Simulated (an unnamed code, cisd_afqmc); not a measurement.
System: C$_{2}$H$_{5}$, charge 0, doublet. C2H5 (SMILES [CH2]C, doublet).
B3LYP-D3(BJ)/def2-TZVP minimum from the unnamed code:
```xyz
7

C     -0.0207    -0.6912     0.0019
C      0.0032     0.7917    -0.0023
H      0.9947    -1.1171     0.0074
H     -0.5251    -1.0873     0.8864
H     -0.5178    -1.0924    -0.8844
H      0.0727     1.3495     0.9213
H      0.0803     1.3441    -0.9285
```
Charge 0, spin multiplicity 2.

Atomisation energy term by term, kcal/mol (programs: unnamed code, cisd_afqmc). Radicals and triplets start from unrestricted determinants; spin-orbit coupling is neglected. Correlated methods leave the cores frozen. Rows without X2C or -DK are non-relativistic. The Monte Carlo rows (phaseless AFQMC, CISD trial, step 0.005/hartree) carry one-sigma bars that omit the constraint's bias. Outlying blocks are dropped, and bars are widened where a walk drifts. Over all cases where full CI ran beside it in this data, AFQMC minus full CI had a median of +0.1 mEh and passed +0.4 mEh in a tenth of the cases. CBS(X,Y): correlation extrapolated as X^-3, Hartree-Fock from the larger set (Q,5: extrapolated as (X+1)exp(-9√X)). A bracket is a step between two methods taken in the basis named. '+ core + X2C': CCSD(T) terms for core correlation (cc-pwCVTZ) and scalar relativity (cc-pVTZ-DK). Where a partner has so few electrons that a lower coupled-cluster level is exact, that level stands in.

```
term                                                basis  kcal/mol
-----------------------  --------------------------------  --------
Hartree-Fock                         CBS(cc-pVQZ,cc-pV5Z)    468.82
CCSD correlation                     CBS(cc-pVQZ,cc-pV5Z)    127.48
(T)                                  CBS(cc-pVQZ,cc-pV5Z)      5.61
CCSDT(Q) - CCSD(T)                                cc-pVTZ      0.05
core correlation                                cc-pwCVTZ      2.18
scalar relativity                         X2C, cc-pVTZ-DK     -0.37
minus zero-point energy  B3LYP-D3(BJ)/def2-TZVP, harmonic    -37.10
sum: D0                                                       566.7
```

The step beyond CCSD(T) by other levels: AFQMC/CISD in cc-pVDZ 0.32 ± 0.20; CCSDT(Q) in cc-pVDZ 0.24; AFQMC/CISD in cc-pVTZ 0.16 ± 0.12 kcal/mol.
